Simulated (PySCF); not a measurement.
Match the calculated data to a structure.

All candidates are C2H3Cl2 (doublet state).

| technique | computed result |
| --- | --- |
| EPR couplings | largest isotropic hyperfine couplings (means over sets of like nuclei): 13C +117.8, 1H -52.4, 35Cl +36.5, 1H +17.9 (×2), 35Cl +7.3 MHz [unrestricted B3LYP/IGLO-III on C Cl, pcH-1 on H, mean-field spin–orbit] |
| Rotational structure | rotational constants A, B, C: 12.593, 2.021, 1.845 GHz [PBE0-D3(BJ)/def2-SVP] |
| Dipole | 1.81 D [PBE0-D3(BJ)/def2-SVP] |
| EPR g | 2.00635 [unrestricted B3LYP/IGLO-III on C Cl, pcH-1 on H, mean-field spin–orbit] |

Electronic properties: PySCF, gas phase, density fitting. Levels stand in brackets. Geometry: PBE0-D3(BJ)/def2-SVP, one conformer, isolated molecule. Couplings of like nuclei are plain means over topologically equivalent atoms, as if these changed places fast (by rotation of a methyl-like group, say); in this geometry the members of some sets differ.

**Question.** Which candidate is it?
A. `[CH2]C(Cl)Cl` [doublet state]
B. `Cl[CH]CCl` [doublet state]
C. `C[C](Cl)Cl` [doublet state]

**Answer.** B. It is `Cl[CH]CCl` [doublet state]. Numbering: `[Cl:1][CH:2][CH2:3][Cl:4]`. By its constants the optimised geometry is an asymmetric top. The largest Mulliken spin population (0.86) sits on a carbon bonded to C, Cl and H [C2]. The couplings belong to: 13C +117.8 MHz, carbon bonded to C, Cl and H [C2]; 1H -52.4 MHz, hydrogen on C2; 35Cl +36.5 MHz, chlorine bonded to C [Cl4]; 1H +17.9 MHz, hydrogen on C3; 35Cl +7.3 MHz, chlorine bonded to C [Cl1].

The others, at the same levels:
- `[CH2]C(Cl)Cl` [doublet state] fails: its computed isotropic g value is 2.00094 (against 2.00635), rotational constant A is 6.899 GHz (against 12.593 GHz) and smallest rotational constant is 2.316 GHz (against 1.845 GHz).
- `C[C](Cl)Cl` [doublet state] fails: its computed isotropic g value is 2.00766 (against 2.00635), rotational constant A is 6.596 GHz (against 12.593 GHz) and smallest rotational constant is 2.249 GHz (against 1.845 GHz).

Each candidate is one conformer, not necessarily the lowest. Dipoles, sizes and rotational constants follow the conformer. The torsions of the flexible species, by atom-mapped SMILES:
- `[Cl:1][CH:2][CH2:3][Cl:4]`: Cl1–C2–C3–Cl4 -81°

Timing: 6 timed runs behind this (inputs of 7 atoms) took 13 to 29 s of wall time each (median 19 s), on one thread (processor not recorded).
